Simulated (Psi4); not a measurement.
Pair of molecules, SMILES O with SMILES CO (the first has 3 atoms); geometry from B3LYP-D3(BJ)/def2-TZVP.
(charge 0, multiplicity 1):
| atom | x (Å) | y (Å) | z (Å) |
|---|---|---|---|
| O | -0.1137 | 0.0485 | -0.3098 |
| H | 0.6602 | -0.1621 | -0.8404 |
| H | 0.0978 | -0.2565 | 0.5888 |
| C | 0.2217 | 0.7587 | 3.0488 |
| O | 0.3546 | -0.5306 | 2.4459 |
| H | -0.7659 | 1.1899 | 2.8655 |
| H | 0.9703 | 1.3973 | 2.5849 |
| H | 0.4095 | 0.7150 | 4.1250 |
| H | -0.3114 | -1.1200 | 2.8145 |

The numbers are results of SAPT0/jun-cc-pV(D+d)Z in Psi4 1.11, not measurements.

Q: Which attractive term is largest, and how does the interaction split up?

A: electrostatics -10.08, exchange 8.86, induction -2.75, dispersion -1.85, total -5.81 kcal/mol; the largest attraction is electrostatics.
